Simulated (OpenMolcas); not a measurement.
# C3H4 (cyclopropene): FNO-MP2/6-311++G(3df,3pd) (Cholesky decomposition, virtual fraction 0.5)

What is the energy difference between two shapes of C3H4 (cyclopropene) at FNO-MP2/6-311++G(3df,3pd) (Cholesky decomposition, virtual fraction 0.5)? 

Program for the calculation: OpenMolcas 26.06.

### Step 1. The structure to begin with

The species is C3H4 (7 atoms), typed as a singlet with charge 0. SMILES: `C1=CC1`. Geometry: relaxed at GFN2-xTB.

Bond lengths: C1–C2 1.297 Å, C1–C3 1.501 Å, C2–C3 1.500 Å, C1–H4 1.061 Å, C2–H5 1.062 Å, C3–H6 1.085 Å, C3–H7 1.085 Å. Some angles: C1–C2–C3 64.4°, C2–C1–C3 64.4°, C1–C3–C2 51.2°, C1–C2–H5 151.3°, C3–C2–H5 144.3°, C2–C1–H4 151.2°, C3–C1–H4 144.5°, C1–C3–H6 119.6°, C1–C3–H7 119.7°, C2–C3–H6 119.7°.

### Step 2. The energy at FNO-MP2/6-311++G(3df,3pd) (Cholesky decomposition, virtual fraction 0.5)

File run.inp:

```
&GATEWAY
 BasLib
 $CurrDir
 Coord
 7
 bohr
 C     -1.43587060    -0.47209138    -0.72232891
 C      0.40521397     1.06395360    -1.22684799
 C      0.63885971    -0.36717379     1.20793184
 H     -3.19206868    -1.32258152    -1.18723934
 H      1.29289392     2.41818804    -2.41087480
 H      0.31955269     0.59845737     2.98831841
 H      1.97140009    -1.91875232     1.35104080
 Basis
 6-311ppG3df3pd
 Group
 NoSym

&SEWARD
 High

&SCF
 PrOrbitals
 1

&MBPT2
 FNOMP2
 0.5
 DoMP2
 Frozen
 3
```

The basis set 6-311++G(3df,3pd) is read from a file made from the Basis Set Exchange's data (not shown).

Started as:

```console
export MOLCAS_MEM=1860
pymolcas run.inp > run.log
```

The program printed:

```text
--- Start Module: gateway ---

                                              &GATEWAY

                       available to each process: 1.9 GB of memory, 1 thread

 Basis Set     1 Label: C.6-311PPG3DF3PD
 Basis set is read from library:.
 basistype.tbl is not found

 Basis Set     2 Label: H.6-311PPG3DF3PD
 Basis set is read from library:.
 basistype.tbl is not found

++    Symmetry information:
      ---------------------

                    Character Table for C1

                             E
                    a        1  x, y, xy, Rz, z, xz, Ry, yz, Rx, I
--

++    Basis set information:
      ----------------------

      Basis set label: C.6-311PPG3DF3PD.........

      Electronic valence basis set:
      ------------------
      Associated Effective Charge   6.000000 au
      Associated Actual Charge      6.000000 au
      Nuclear Model: Point charge

[... 152 lines left out ...]
      Nuclear repulsion energy =   64.11366442
[... 44 lines left out ...]
                                   SCF        iterations: Energy and convergence statistics
[... 18 lines left out ...]
 *                                             SCF/KS-DFT Program, Final results                                             *
[... 75 lines left out ...]
      Dipole Moment (debye):
[... 36 lines left out ...]
      Nuclear repulsion energy =   64.11366442
[... 58 lines left out ...]
-------------------------------------------------------
 End FNO-MP2 section
-------------------------------------------------------

       SCF energy                           =     -115.8636024197 a.u.
       Second-order correlation energy      =       -0.4786312985 a.u.
       ( Opposite-Spin contribution         =       -0.3641700782 )
       ( Same-Spin contribution             =       -0.1119471121 )
       ( Truncation error estimate          =       -0.0025141082 )

       Total energy                         =     -116.3422337183 a.u.

       Reference weight ( Cref**2 )         =        0.85990

::    Total MBPT2 energy                             -116.3422337183

       Zeroth-order energy (E0)             =      -13.9556896991 a.u.

       Shanks-type energy S1(E)             =     -116.3444923158 a.u.

--- Stop Module: mbpt2 /rc=_RC_ALL_IS_WELL_ ---
--- Module mbpt2 spent 1 second ---

.##################.
.# Happy landing! #.
.##################.

    Timing: Wall=51.76 User=50.31 System=1.44
```

Run time: 52 s. Hardware: 1 thread of Arm Neoverse V2, shared host; peak memory 0.29 GiB.

### Step 3. The distorted shape at the same level

File run.inp:

```
* C3H4 FNO-MP2

&GATEWAY
  BasLib=$CurrDir
  Coord
  7
  bohr
  C     -1.42801123    -0.42569293    -0.73746373
  C      0.41081323     1.06075808    -1.21357267
  C      0.68036755    -0.36483619     1.21816092
  H     -3.14182275    -1.36229411    -1.15391213
  H      1.26604469     2.42089034    -2.41744159
  H      0.35260022     0.56782302     3.01203258
  H      1.93950718    -1.90170699     1.31030397
  Basis=6-311ppG3df3pd
  Group=NoSym

&SEWARD
  High

&SCF
  PrOrbitals=1

&MBPT2
  FNOMP2=0.5
  DoMP2
  Frozen=3
```

The basis set 6-311++G(3df,3pd) is read from a file made from the Basis Set Exchange's data (not shown).

Started as:

```console
export MOLCAS_MEM=1860
pymolcas run.inp > run.log
```

The program printed:

```text
--- Start Module: gateway ---

                                              &GATEWAY

                       available to each process: 1.9 GB of memory, 1 thread

 Basis Set     1 Label: C.6-311PPG3DF3PD
 Basis set is read from library:.
 basistype.tbl is not found

 Basis Set     2 Label: H.6-311PPG3DF3PD
 Basis set is read from library:.
 basistype.tbl is not found

++    Symmetry information:
      ---------------------

                    Character Table for C1

                             E
                    a        1  x, y, xy, Rz, z, xz, Ry, yz, Rx, I
--

++    Basis set information:
      ----------------------

      Basis set label: C.6-311PPG3DF3PD.........

      Electronic valence basis set:
      ------------------
      Associated Effective Charge   6.000000 au
      Associated Actual Charge      6.000000 au
      Nuclear Model: Point charge

[... 152 lines left out ...]
      Nuclear repulsion energy =   64.33315651
[... 44 lines left out ...]
                                   SCF        iterations: Energy and convergence statistics
[... 19 lines left out ...]
 *                                             SCF/KS-DFT Program, Final results                                             *
[... 75 lines left out ...]
      Dipole Moment (debye):
[... 36 lines left out ...]
      Nuclear repulsion energy =   64.33315651
[... 58 lines left out ...]
-------------------------------------------------------
 End FNO-MP2 section
-------------------------------------------------------

       SCF energy                           =     -115.8631523405 a.u.
       Second-order correlation energy      =       -0.4773498618 a.u.
       ( Opposite-Spin contribution         =       -0.3631407045 )
       ( Same-Spin contribution             =       -0.1116604562 )
       ( Truncation error estimate          =       -0.0025487011 )

       Total energy                         =     -116.3405022023 a.u.

       Reference weight ( Cref**2 )         =        0.86113

::    Total MBPT2 energy                             -116.3405022023

       Zeroth-order energy (E0)             =      -13.7454918241 a.u.

       Shanks-type energy S1(E)             =     -116.3427440578 a.u.

--- Stop Module: mbpt2 /rc=_RC_ALL_IS_WELL_ ---
--- Module mbpt2 spent 2 seconds ---

.##################.
.# Happy landing! #.
.##################.

    Timing: Wall=52.12 User=50.64 System=1.47
```

It took 53 s on 1 thread of Arm Neoverse V2, shared host; peak memory 0.29 GiB.

### Step 4. What came out

At FNO-MP2/6-311++G(3df,3pd) (Cholesky decomposition, virtual fraction 0.5), 3 core orbitals frozen:

```
                                                    quantity          value
                                   first shape: total energy  -116.34223 Eh
             first shape: dipole moment (mean-field density)         0.46 D
            first shape: HOMO energy (Hartree–Fock orbitals)       -9.70 eV
            first shape: LUMO energy (Hartree–Fock orbitals)        1.22 eV
          first shape: HOMO–LUMO gap (Hartree–Fock orbitals)       10.92 eV
    first shape: correlation energy (3 core orbitals frozen)     -478.6 mEh
                               distorted shape: total energy  -116.34050 Eh
         distorted shape: dipole moment (mean-field density)         0.47 D
        distorted shape: HOMO energy (Hartree–Fock orbitals)       -9.89 eV
        distorted shape: LUMO energy (Hartree–Fock orbitals)        1.22 eV
      distorted shape: HOMO–LUMO gap (Hartree–Fock orbitals)       11.11 eV
distorted shape: correlation energy (3 core orbitals frozen)     -477.3 mEh
                      energy change with the atoms displaced       0.047 eV
```

With the atoms displaced the energy rises by 0.05 eV (4.5 kJ/mol). The first shape isn't relaxed at this level, so the change isn't measured from a minimum. Mulliken charges (first shape) of the mean-field density run from -0.09 on C3 to +0.15 on C2; in a basis this large or diffuse they mean little. Mulliken charges (distorted shape) of the mean-field density run from -0.09 on C3 to +0.21 on C2; in a basis this large or diffuse they mean little.
